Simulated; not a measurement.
# Molecular dynamics of BH₄NO

input.yaml

```yaml
crystal:
  periodic: [false, false, false]
  atoms:
    - { symbol: B, position_ang: [-0.523204, -0.071763, -0.952016] }
    - { symbol: "N", position_ang: [1.189781, 0.139505, 1.702887] }
    - { symbol: H, position_ang: [1.27473, 0.997195, 2.247637] }
    - { symbol: H, position_ang: [1.991271, -0.435073, 1.961958] }
    - { symbol: H, position_ang: [1.34449, 0.41131, 0.730481] }
    - { symbol: O, position_ang: [-1.647922, -0.584257, -0.569777] }
    - { symbol: H, position_ang: [-2.087346, -1.303615, -1.040071] }
basis:
  gaussian: { orbitals: def2-SVP }
hamiltonian:
  xc: pbe0
md:
  timestep: 0.5
  n_steps: 200
  ensemble: nve
  temperature: 100.0
  initial_velocities: maxwell_boltzmann
  seed: 6578
```

Run as:

```bash
$ dft run input.yaml --threads 1 --pin off --max-ram 2048MiB --backend cpu --events-out ev --progress --plain --runs-dir out
```

It starts at the highest image of a converged band. Of that band: Neighbouring images differ by up to 2.8 eV, so the band resolves the path poorly. A vibrational analysis at the climbing image gives one clearly imaginary mode, 155i cm⁻¹: a first-order saddle point.

Output, in part (one step line in 3, the closing report, with atoms numbered from 0):

```
md step     0: t =     0.00 fs  T =   100.0 K  F+E_penalty+E_count = -4268.89715768 eV  E_kin = 0.064630 eV  conserved = -4268.83252768 eV  (22 SCF iters)
md step     3: t =     1.50 fs  T =    68.0 K  F+E_penalty+E_count = -4268.87592818 eV  E_kin = 0.043969 eV  conserved = -4268.83195960 eV  (27 SCF iters)
md step     6: t =     3.00 fs  T =    61.3 K  F+E_penalty+E_count = -4268.87158070 eV  E_kin = 0.039640 eV  conserved = -4268.83194022 eV  (21 SCF iters)
md step     9: t =     4.50 fs  T =    84.2 K  F+E_penalty+E_count = -4268.88689457 eV  E_kin = 0.054414 eV  conserved = -4268.83248105 eV  (27 SCF iters)
md step    12: t =     6.00 fs  T =    52.8 K  F+E_penalty+E_count = -4268.86613635 eV  E_kin = 0.034154 eV  conserved = -4268.83198273 eV  (21 SCF iters)
md step    15: t =     7.50 fs  T =    42.4 K  F+E_penalty+E_count = -4268.85924215 eV  E_kin = 0.027396 eV  conserved = -4268.83184648 eV  (21 SCF iters)
md step    18: t =     9.00 fs  T =    76.5 K  F+E_penalty+E_count = -4268.88184813 eV  E_kin = 0.049467 eV  conserved = -4268.83238131 eV  (24 SCF iters)
md step    21: t =    10.50 fs  T =    69.2 K  F+E_penalty+E_count = -4268.87689112 eV  E_kin = 0.044706 eV  conserved = -4268.83218488 eV  (27 SCF iters)
md step    24: t =    12.00 fs  T =    54.8 K  F+E_penalty+E_count = -4268.86724658 eV  E_kin = 0.035431 eV  conserved = -4268.83181584 eV  (21 SCF iters)
md step    27: t =    13.50 fs  T =    87.5 K  F+E_penalty+E_count = -4268.88892197 eV  E_kin = 0.056530 eV  conserved = -4268.83239226 eV  (27 SCF iters)
md step    30: t =    15.00 fs  T =    80.9 K  F+E_penalty+E_count = -4268.88449110 eV  E_kin = 0.052270 eV  conserved = -4268.83222081 eV  (27 SCF iters)
md step    33: t =    16.50 fs  T =    56.0 K  F+E_penalty+E_count = -4268.86801736 eV  E_kin = 0.036162 eV  conserved = -4268.83185486 eV  (21 SCF iters)
md step    36: t =    18.00 fs  T =    74.1 K  F+E_penalty+E_count = -4268.88011423 eV  E_kin = 0.047919 eV  conserved = -4268.83219499 eV  (23 SCF iters)
md step    39: t =    19.50 fs  T =    78.5 K  F+E_penalty+E_count = -4268.88314135 eV  E_kin = 0.050759 eV  conserved = -4268.83238270 eV  (26 SCF iters)
md step    42: t =    21.00 fs  T =    45.1 K  F+E_penalty+E_count = -4268.86102100 eV  E_kin = 0.029174 eV  conserved = -4268.83184703 eV  (23 SCF iters)
md step    45: t =    22.50 fs  T =    55.4 K  F+E_penalty+E_count = -4268.86796654 eV  E_kin = 0.035821 eV  conserved = -4268.83214552 eV  (22 SCF iters)
md step    48: t =    24.00 fs  T =    67.3 K  F+E_penalty+E_count = -4268.87581913 eV  E_kin = 0.043472 eV  conserved = -4268.83234740 eV  (27 SCF iters)
md step    51: t =    25.50 fs  T =    43.8 K  F+E_penalty+E_count = -4268.86020677 eV  E_kin = 0.028283 eV  conserved = -4268.83192355 eV  (21 SCF iters)
md step    54: t =    27.00 fs  T =    52.7 K  F+E_penalty+E_count = -4268.86607589 eV  E_kin = 0.034089 eV  conserved = -4268.83198710 eV  (21 SCF iters)
md step    57: t =    28.50 fs  T =    81.6 K  F+E_penalty+E_count = -4268.88517363 eV  E_kin = 0.052749 eV  conserved = -4268.83242431 eV  (26 SCF iters)
md step    60: t =    30.00 fs  T =    63.8 K  F+E_penalty+E_count = -4268.87324801 eV  E_kin = 0.041213 eV  conserved = -4268.83203535 eV  (27 SCF iters)
md step    63: t =    31.50 fs  T =    59.8 K  F+E_penalty+E_count = -4268.87059546 eV  E_kin = 0.038633 eV  conserved = -4268.83196233 eV  (22 SCF iters)
md step    66: t =    33.00 fs  T =    81.6 K  F+E_penalty+E_count = -4268.88514162 eV  E_kin = 0.052729 eV  conserved = -4268.83241265 eV  (27 SCF iters)
md step    69: t =    34.50 fs  T =    57.9 K  F+E_penalty+E_count = -4268.86952805 eV  E_kin = 0.037439 eV  conserved = -4268.83208938 eV  (27 SCF iters)
md step    72: t =    36.00 fs  T =    38.7 K  F+E_penalty+E_count = -4268.85687772 eV  E_kin = 0.025028 eV  conserved = -4268.83184974 eV  (22 SCF iters)
md step    75: t =    37.50 fs  T =    62.1 K  F+E_penalty+E_count = -4268.87244788 eV  E_kin = 0.040122 eV  conserved = -4268.83232621 eV  (27 SCF iters)
md step    78: t =    39.00 fs  T =    53.3 K  F+E_penalty+E_count = -4268.86665118 eV  E_kin = 0.034430 eV  conserved = -4268.83222141 eV  (27 SCF iters)
md step    81: t =    40.50 fs  T =    32.8 K  F+E_penalty+E_count = -4268.85301230 eV  E_kin = 0.021208 eV  conserved = -4268.83180452 eV  (21 SCF iters)
md step    84: t =    42.00 fs  T =    63.4 K  F+E_penalty+E_count = -4268.87328685 eV  E_kin = 0.040975 eV  conserved = -4268.83231205 eV  (27 SCF iters)
md step    87: t =    43.50 fs  T =    67.4 K  F+E_penalty+E_count = -4268.87585472 eV  E_kin = 0.043582 eV  conserved = -4268.83227306 eV  (27 SCF iters)
md step    90: t =    45.00 fs  T =    46.5 K  F+E_penalty+E_count = -4268.86190152 eV  E_kin = 0.030052 eV  conserved = -4268.83184914 eV  (22 SCF iters)
md step    93: t =    46.50 fs  T =    67.9 K  F+E_penalty+E_count = -4268.87605729 eV  E_kin = 0.043873 eV  conserved = -4268.83218400 eV  (23 SCF iters)
md step    96: t =    48.00 fs  T =    78.2 K  F+E_penalty+E_count = -4268.88293737 eV  E_kin = 0.050553 eV  conserved = -4268.83238448 eV  (27 SCF iters)
md step    99: t =    49.50 fs  T =    49.1 K  F+E_penalty+E_count = -4268.86363901 eV  E_kin = 0.031747 eV  conserved = -4268.83189230 eV  (23 SCF iters)
md step   102: t =    51.00 fs  T =    56.1 K  F+E_penalty+E_count = -4268.86841155 eV  E_kin = 0.036278 eV  conserved = -4268.83213370 eV  (21 SCF iters)
md step   105: t =    52.50 fs  T =    64.4 K  F+E_penalty+E_count = -4268.87396875 eV  E_kin = 0.041622 eV  conserved = -4268.83234671 eV  (27 SCF iters)
md step   108: t =    54.00 fs  T =    37.7 K  F+E_penalty+E_count = -4268.85632275 eV  E_kin = 0.024386 eV  conserved = -4268.83193650 eV  (22 SCF iters)
md step   111: t =    55.50 fs  T =    40.2 K  F+E_penalty+E_count = -4268.85798682 eV  E_kin = 0.025982 eV  conserved = -4268.83200508 eV  (21 SCF iters)
md step   114: t =    57.00 fs  T =    62.1 K  F+E_penalty+E_count = -4268.87246821 eV  E_kin = 0.040132 eV  conserved = -4268.83233660 eV  (27 SCF iters)
md step   117: t =    58.50 fs  T =    51.6 K  F+E_penalty+E_count = -4268.86539467 eV  E_kin = 0.033331 eV  conserved = -4268.83206394 eV  (24 SCF iters)
md step   120: t =    60.00 fs  T =    52.2 K  F+E_penalty+E_count = -4268.86573480 eV  E_kin = 0.033753 eV  conserved = -4268.83198224 eV  (22 SCF iters)
md step   123: t =    61.50 fs  T =    76.2 K  F+E_penalty+E_count = -4268.88156112 eV  E_kin = 0.049219 eV  conserved = -4268.83234236 eV  (26 SCF iters)
md step   126: t =    63.00 fs  T =    65.7 K  F+E_penalty+E_count = -4268.87462952 eV  E_kin = 0.042481 eV  conserved = -4268.83214821 eV  (27 SCF iters)
md step   129: t =    64.50 fs  T =    49.8 K  F+E_penalty+E_count = -4268.86407926 eV  E_kin = 0.032154 eV  conserved = -4268.83192516 eV  (21 SCF iters)
md step   132: t =    66.00 fs  T =    65.4 K  F+E_penalty+E_count = -4268.87447991 eV  E_kin = 0.042253 eV  conserved = -4268.83222697 eV  (22 SCF iters)
md step   135: t =    67.50 fs  T =    63.2 K  F+E_penalty+E_count = -4268.87315343 eV  E_kin = 0.040865 eV  conserved = -4268.83228811 eV  (27 SCF iters)
md step   138: t =    69.00 fs  T =    37.6 K  F+E_penalty+E_count = -4268.85617302 eV  E_kin = 0.024287 eV  conserved = -4268.83188587 eV  (23 SCF iters)
md step   141: t =    70.50 fs  T =    50.7 K  F+E_penalty+E_count = -4268.86491892 eV  E_kin = 0.032760 eV  conserved = -4268.83215885 eV  (21 SCF iters)
md step   144: t =    72.00 fs  T =    60.1 K  F+E_penalty+E_count = -4268.87114197 eV  E_kin = 0.038816 eV  conserved = -4268.83232611 eV  (27 SCF iters)
md step   147: t =    73.50 fs  T =    37.8 K  F+E_penalty+E_count = -4268.85633391 eV  E_kin = 0.024434 eV  conserved = -4268.83189980 eV  (21 SCF iters)
md step   150: t =    75.00 fs  T =    51.3 K  F+E_penalty+E_count = -4268.86519479 eV  E_kin = 0.033166 eV  conserved = -4268.83202920 eV  (23 SCF iters)
md step   153: t =    76.50 fs  T =    78.5 K  F+E_penalty+E_count = -4268.88313221 eV  E_kin = 0.050709 eV  conserved = -4268.83242366 eV  (25 SCF iters)
md step   156: t =    78.00 fs  T =    58.9 K  F+E_penalty+E_count = -4268.87007395 eV  E_kin = 0.038078 eV  conserved = -4268.83199575 eV  (23 SCF iters)
md step   159: t =    79.50 fs  T =    59.7 K  F+E_penalty+E_count = -4268.87058021 eV  E_kin = 0.038592 eV  conserved = -4268.83198813 eV  (22 SCF iters)
md step   162: t =    81.00 fs  T =    80.4 K  F+E_penalty+E_count = -4268.88442840 eV  E_kin = 0.051972 eV  conserved = -4268.83245687 eV  (27 SCF iters)
md step   165: t =    82.50 fs  T =    50.0 K  F+E_penalty+E_count = -4268.86433151 eV  E_kin = 0.032332 eV  conserved = -4268.83199993 eV  (21 SCF iters)
md step   168: t =    84.00 fs  T =    38.2 K  F+E_penalty+E_count = -4268.85659025 eV  E_kin = 0.024706 eV  conserved = -4268.83188408 eV  (21 SCF iters)
md step   171: t =    85.50 fs  T =    64.4 K  F+E_penalty+E_count = -4268.87404895 eV  E_kin = 0.041650 eV  conserved = -4268.83239849 eV  (27 SCF iters)
md step   174: t =    87.00 fs  T =    48.2 K  F+E_penalty+E_count = -4268.86326993 eV  E_kin = 0.031147 eV  conserved = -4268.83212327 eV  (27 SCF iters)
md step   177: t =    88.50 fs  T =    35.9 K  F+E_penalty+E_count = -4268.85505378 eV  E_kin = 0.023227 eV  conserved = -4268.83182642 eV  (21 SCF iters)
md step   180: t =    90.00 fs  T =    70.4 K  F+E_penalty+E_count = -4268.87791787 eV  E_kin = 0.045488 eV  conserved = -4268.83242944 eV  (27 SCF iters)
md step   183: t =    91.50 fs  T =    61.1 K  F+E_penalty+E_count = -4268.87164975 eV  E_kin = 0.039501 eV  conserved = -4268.83214861 eV  (26 SCF iters)
md step   186: t =    93.00 fs  T =    46.0 K  F+E_penalty+E_count = -4268.86157344 eV  E_kin = 0.029735 eV  conserved = -4268.83183818 eV  (22 SCF iters)
md step   189: t =    94.50 fs  T =    76.2 K  F+E_penalty+E_count = -4268.88156081 eV  E_kin = 0.049271 eV  conserved = -4268.83228936 eV  (27 SCF iters)
md step   192: t =    96.00 fs  T =    78.4 K  F+E_penalty+E_count = -4268.88296511 eV  E_kin = 0.050650 eV  conserved = -4268.83231542 eV  (27 SCF iters)
md step   195: t =    97.50 fs  T =    51.8 K  F+E_penalty+E_count = -4268.86532391 eV  E_kin = 0.033496 eV  conserved = -4268.83182833 eV  (21 SCF iters)
md step   198: t =    99.00 fs  T =    70.3 K  F+E_penalty+E_count = -4268.87766126 eV  E_kin = 0.045404 eV  conserved = -4268.83225719 eV  (22 SCF iters)
md step   200: t =   100.00 fs  T =    77.3 K  F+E_penalty+E_count = -4268.88240009 eV  E_kin = 0.049990 eV  conserved = -4268.83241020 eV  (23 SCF iters)
Total energy: -4268.88242516 eV, -156.8785355724 hartree
Atom 0 at    -0.574922    -0.064675    -1.000788 Å, force     0.010295    -0.050810     0.018627 eV/Å
Atom 1 at     1.240074     0.177056     1.770768 Å, force     0.328821     0.335679    -0.135112 eV/Å
Atom 2 at     1.399090     1.051597     2.281527 Å, force    -0.144391    -0.092831    -0.042064 eV/Å
Atom 3 at     1.964293    -0.441153     2.136299 Å, force    -0.021748    -0.166062     0.050700 eV/Å
Atom 4 at     1.564316     0.393882     0.820582 Å, force    -0.206162    -0.080522     0.110861 eV/Å
Atom 5 at    -1.651614    -0.693742    -0.643489 Å, force    -0.367063     0.337783    -0.018981 eV/Å
Atom 6 at    -2.490188    -0.194587    -0.588660 Å, force     0.400249    -0.283236     0.015968 eV/Å
Dipole moment:    -0.283961     0.132227     0.169015 e Å
```

The run went to its last step. The conserved energy stayed within 0.11 meV per atom of its start (net change 0.017 meV per atom), so the integration is sound. A run of 0.1 ps of so small a system gives no equilibrium averages. The orbitals stay closed-shell, which can raise the energy where a bond breaks towards radicals; this wasn't checked here.

Between its relaxed ends the band would form N2–H5 and break B1–N2, B1–H5. These pairs go: N2–H5 1.02 → 1.03 Å, B1–N2 3.17 → 3.32 Å, B1–H5 2.56 → 2.85 Å. In the last frame they stand as after the step (other bonds may differ from the relaxed reactants and products). It ends as BHO + H3N. Pairs count as bonded within 1.25 times the sum of covalent radii (0.12 Å more for H–H).

Last frame:

```xyz
7
Properties=species:S:1:pos:R:3
B -0.575 -0.065 -1.001
N 1.240 0.177 1.771
H 1.399 1.052 2.281
H 1.964 -0.441 2.136
H 1.564 0.394 0.821
O -1.652 -0.694 -0.643
H -2.490 -0.195 -0.589
```

The run took 5.3 min on 1 thread of Intel(R) Xeon(R) Platinum 8259CL CPU @ 2.50GHz (Skylake/Cascade Lake), on a shared host, peak memory 0.12 GiB.
